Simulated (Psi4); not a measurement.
**N2H4 (hydrazine) at CCSD(T)/cc-pVTZ**

Aim: the energy change on altering one bond length of N2H4 (hydrazine) at CCSD(T)/cc-pVTZ, from 2 runs. 

The calculation is run with Psi4 1.11.

**1. Starting point**

N2H4: 6 atoms, total charge 0, spin state singlet. SMILES: `NN`. Geometry: relaxed at PBE0-D4/def2-TZVP. This is one conformer, not always the lowest.

Bond lengths: N1–N2 1.415 Å, N1–H3 1.014 Å, N1–H4 1.011 Å, N2–H5 1.014 Å, N2–H6 1.011 Å. Angles: N1–N2–H5 112.7°, N1–N2–H6 108.2°, N2–N1–H3 112.7°, N2–N1–H4 108.2°, H5–N2–H6 108.3°, H3–N1–H4 108.3°.

**2. The energy at CCSD(T)/cc-pVTZ**

The input, input.in:

```
memory 1.6 GB

molecule geom {
  N     -0.135100    -0.701700     0.195900
  N      0.447300     0.583800     0.089900
  H     -1.076200    -0.737600    -0.180500
  H      0.438700    -1.352200    -0.322700
  H      0.103900     1.104700    -0.709700
  H      0.221500     1.102900     0.927100
  symmetry c1
}

set {
  puream          true
  e_convergence   1e-09
  d_convergence   1e-08
  scf_type        pk
  num_frozen_docc 2
}

energy_value = energy('ccsd(t)/cc-pVTZ')
```

Launch:

```sh
$ psi4 -i input.in -o input.out -n 1
```

input.out, shortened:

```text
[...]
  Running in c1 symmetry.
[...]
  Nuclear repulsion =   41.833711016275608
[...]
  Multiplicity = 1
[...]
  Nalpha       = 9
  Nbeta        = 9
[...]
    Number of basis functions: 116
[...]
   @RHF iter   1:  -111.13808179086092   -4.99758e-01   3.57890e-03 ADIIS/DIIS
[...]
   @RHF iter  10:  -111.22455466636235   -2.81517e-11   9.06693e-09 DIIS
[...]
    Orbital Energies [Eh]
    ---------------------
    Doubly Occupied:
       1A    -15.561757     2A    -15.561272     3A     -1.255454
       4A     -1.003780     5A     -0.675353     6A     -0.665278
       7A     -0.608485     8A     -0.409034     9A     -0.403933
[...]
  @RHF Final Energy:  -111.22455466636235
   => Energetics <=
    Nuclear Repulsion Energy =             41.8337110162756076
    One-Electron Energy =                -233.8278392408689115
    Two-Electron Energy =                  80.7695735582309595
    Total Energy =                       -111.2245546663623514
[...]
 Multipole Moments:
 ------------------------------------------------------------------------------------
     Multipole            Electronic (a.u.)      Nuclear  (a.u.)        Total (a.u.)
 ------------------------------------------------------------------------------------
 L = 1.  Multiply by 2.5417464519 to convert [e a0] to [Debye]
 Dipole X            :          0.2170149           -0.7676393           -0.5506245
 Dipole Y            :         -0.0819352            0.2898422            0.2079070
 Dipole Z            :          0.1986795           -0.7028019           -0.5041224
 Magnitude           :                                                    0.7749529
[...]
      * MP2 total energy                      = -111.663776389194695
[...]
      * CCSD total energy                     = -111.681893007316404
[...]
      * CCSD(T) total energy                  = -111.698118241541010
[...]
```

Wall time 78 s (1 thread of AMD EPYC 7R43 (Zen 3), shared host); peak memory 1.4 GiB.

**3. The distorted shape**

The input, h4n2.py:

```python
import psi4

psi4.set_memory('1600 MB')
psi4.set_num_threads(1)
psi4.set_output_file('output.dat', False)

m = psi4.geometry("""
0 1
N     -0.307240    -0.506550     0.351480
N      0.275160     0.778950     0.245480
H     -1.248340    -0.542450    -0.024920
H      0.438700    -1.352200    -0.322700
H     -0.068240     1.299850    -0.554120
H      0.049360     1.298050     1.082680
symmetry c1
""")

psi4.set_options(dict(puream=True, e_convergence=1e-09, d_convergence=1e-08, scf_type='pk', num_frozen_docc=2))

energy_value = psi4.energy('ccsd(t)/cc-pVTZ', molecule=m)
print(f'ccsd(t)/cc-pVTZ energy: {energy_value:.10f} Eh')
```

Launch:

```sh
$ python h4n2.py
```

output.dat, shortened:

```text
[...]
  Running in c1 symmetry.
[...]
  Nuclear repulsion =   40.716095706966804
[...]
  Multiplicity = 1
[...]
  Nalpha       = 9
  Nbeta        = 9
[...]
    Number of basis functions: 116
[...]
   @RHF iter   1:  -111.07935446384596   -6.21384e-01   3.59534e-03 DIIS/ADIIS
[...]
   @RHF iter  12:  -111.17430151008232   -4.20641e-12   3.77488e-09 DIIS
[...]
    Orbital Energies [Eh]
    ---------------------
    Doubly Occupied:
       1A    -15.591327     2A    -15.565032     3A     -1.246472
       4A     -0.979028     5A     -0.676861     6A     -0.647524
       7A     -0.562475     8A     -0.409576     9A     -0.393277
[...]
  @RHF Final Energy:  -111.17430151008232
   => Energetics <=
    Nuclear Repulsion Energy =             40.7160957069668044
    One-Electron Energy =                -231.6376494854519024
    Two-Electron Energy =                  79.7472522684027894
    Total Energy =                       -111.1743015100823158
[...]
 Multipole Moments:
 ------------------------------------------------------------------------------------
     Multipole            Electronic (a.u.)      Nuclear  (a.u.)        Total (a.u.)
 ------------------------------------------------------------------------------------
 L = 1.  Multiply by 2.5417464519 to convert [e a0] to [Debye]
 Dipole X            :          0.0749559           -0.6265380           -0.5515820
 Dipole Y            :          0.1331313            0.1298798            0.2630112
 Dipole Z            :          0.3410132           -0.8303292           -0.4893159
 Magnitude           :                                                    0.7828459
[...]
      * MP2 total energy                      = -111.620887200800581
[...]
      * CCSD total energy                     = -111.639699229921646
[...]
      * CCSD(T) total energy                  = -111.657299127925853
```

Standard output:

```text
ccsd(t)/cc-pVTZ energy: -111.6572991279 Eh
```

Wall time 81 s (1 thread of AMD EPYC 7R43 (Zen 3), shared host); peak memory 1.5 GiB.

**4. What came out**

Level: CCSD(T)/cc-pVTZ, 2 core orbitals frozen.

| quantity | value |
| --- | --- |
| first shape: total energy | -111.69812 Eh |
| first shape: HOMO energy (Hartree–Fock orbitals) | -10.99 eV |
| first shape: LUMO energy (Hartree–Fock orbitals) | 3.85 eV |
| first shape: HOMO–LUMO gap (Hartree–Fock orbitals) | 14.84 eV |
| first shape: correlation energy (2 core orbitals frozen) | -473.6 mEh |
| first shape: (T) correction | -16.23 mEh |
| first shape: T1 diagnostic | 0.007 |
| distorted shape: total energy | -111.65730 Eh |
| distorted shape: HOMO energy (Hartree–Fock orbitals) | -10.70 eV |
| distorted shape: LUMO energy (Hartree–Fock orbitals) | 3.58 eV |
| distorted shape: HOMO–LUMO gap (Hartree–Fock orbitals) | 14.28 eV |
| distorted shape: correlation energy (2 core orbitals frozen) | -483.0 mEh |
| distorted shape: (T) correction | -17.60 mEh |
| distorted shape: T1 diagnostic | 0.009 |
| energy change with the N1–H4 bond stretched from 1.011 to 1.314 Å | 1.111 eV |

In words: With the N1–H4 bond stretched from 1.011 to 1.314 Å the energy rises by 1.11 eV (107 kJ/mol). The first shape isn't relaxed at this level, so the change isn't measured from a minimum. The triples (first shape) make up 3.4 % of the correlation energy. The triples (distorted shape) make up 3.6 % of the correlation energy.
